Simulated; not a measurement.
Results of PBE-D4 (PAW) for chalcopyrite AgGaSe2.

Numerical settings: plane-wave cutoff 520 eV, 8×8×8 k mesh, Fermi–Dirac smearing 0.01 eV, no spin polarisation, scalar-relativistic PAW data made under PBE.

Shape and atoms are relaxed at each volume.

Pressure at four volumes; x = ln(V/24.543 Å³). One pressure is withheld.

```
V (Å³/atom)        x  P (GPa)
-----------  -------  -------
23.561       -0.0408     2.61
24.543        0.0000     0.00
25.033        0.0198    -1.10
25.524        0.0392        ?
```

Task: Pass a parabola P(x) through the three rows shown, estimate the bulk modulus and its pressure derivative near zero pressure, and predict the withheld pressure.

Result: Slopes between the rows: (0.00 − (2.61))/(0.0000 − (-0.0408)) = -63.97 and (-1.10 − (0.00))/(0.0198 − (0.0000)) = -55.56 GPa. Their difference over the span 0.0606 is c = 8.41/0.0606 = 138.8 GPa, so P(x) = 2.61 + (-63.97)(x − (-0.0408)) + 138.8 (x − (-0.0408))(x − (0.0000)). At the middle row B = −dP/dx = −[-63.97 + 138.8 × 0.0408] = 58.3 GPa, and B′ = dB/dP = 2c/B = 4.8. At x = 0.0392 the parabola gives -2.07 GPa; the run gives -2.08 GPa. The Birch–Murnaghan fit to the energies at all volumes has B0 = 58.1 GPa and B′ = 4.7.

Note: the bulk modulus comes from volumes at which shape and atoms were relaxed.
